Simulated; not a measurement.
Two isomers of C3H6FN: A = `C=CNCF`, B = `NC/C=C\F`.

Gas-phase electronic energies from the program, PBE0-D4/def2-TZVP geometries. CCSD(T)/CBS adds triple-zeta CCSD(T) − MP2 to the extrapolated MP2 energy (def2 sets, frozen cores). Functionals use def2-TZVPP. Each species was taken in one conformer, which may not be the lowest.

**Question.** Which isomer does CCSD(T)/CBS put lower? Give the gap. (Estimate.)

**Answer.** The program gave: A, by 17.5 kJ/mol.

**Question.** Give E(B) − E(A) in kJ/mol with CCSD(T)/def2-TZVPP, PBE-D4, ωB97M-V, PBE0-D4, CCSD/def2-TZVPP, B2PLYP, r2SCAN-D4. (An estimate is asked.)

**Answer.** The calculation gave: CCSD(T)/def2-TZVPP 17.5, PBE-D4 23.8, ωB97M-V 20.2, PBE0-D4 22.0, CCSD/def2-TZVPP 16.6, B2PLYP 22.3, r2SCAN-D4 24.7. None reverses the order clearly.

Largest T1 diagnostic: 0.012.

Wall-clock times of runs on species here (11 atoms): PBE-D4/def2-TZVPP single point (2 runs), 1.9 to 2 s each; CCSD(T)/def2-TZVPP single point (2 runs), 1.9 to 2.2 min each. They ran on 4 threads of Arm Neoverse V2. The hosts were shared, and the program was a development build.
